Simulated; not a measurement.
# Rock-salt HfC: work function of the (100) face (one termination) by level of theory

No measured value is used here.

```csv
level (code),value (eV)
PBE,4.11
PBEsol,[?]
r²SCAN,4.12
```

Question: Fill in the missing entries.

Answer: 
- PBEsol, value (eV): 4.20

Density-functional levels without +SOC have no spin–orbit coupling. Computed faces are unreconstructed. Each level is taken at its own relaxed cell. The program's density-functional and Hartree–Fock values are scalar-relativistic unless marked +SOC, with PAW data made under PBE.
